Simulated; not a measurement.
Diatomic CH, multiplicity 2 (the spin of the measured ground state). The T1 diagnostic near the minimum is 0.109, so single-reference values are doubtful.

D_e counts from the fitted minimum to each atom's lowest state at the same level, without counterpoise.

Frozen-core correlation.

Run with an electronic-structure code (Gaussian orbitals).

PBE/def2-TZVPP gives 354.3 kJ/mol for the bond energy D_e.

How do the other levels lie against it? Give each less PBE: r2SCAN/def2-TZVPP, B3LYP/def2-TZVPP, wB97M-V/def2-TZVPP, B2PLYP/def2-TZVPP, CCSD(T)/def2-QZVPP.

r2SCAN/def2-TZVPP -7.7; B3LYP/def2-TZVPP 2.5; wB97M-V/def2-TZVPP -2.0; B2PLYP/def2-TZVPP -8.4; CCSD(T)/def2-QZVPP -7.7 kJ/mol. 1 of 5 lie above PBE; the widest gap is to B2PLYP/def2-TZVPP. Against measured D0 [from 0 K enthalpies of formation in NIST CCCBDB] plus the zero-point energy at CCSD(T)/CBS(aug-cc-pVTZ, aug-cc-pVQZ); spin–orbit terms not removed, 351.6 kJ/mol, PBE is off by 2.7 kJ/mol.

Doubts at one or more of the structures used: a spin-contaminated determinant (r2SCAN/def2-TZVPP, B2PLYP/def2-TZVPP, CCSD(T)/def2-QZVPP); T1 above 0.05 (CCSD(T)/def2-QZVPP).

The program is a quantum-chemistry and plane-wave code.
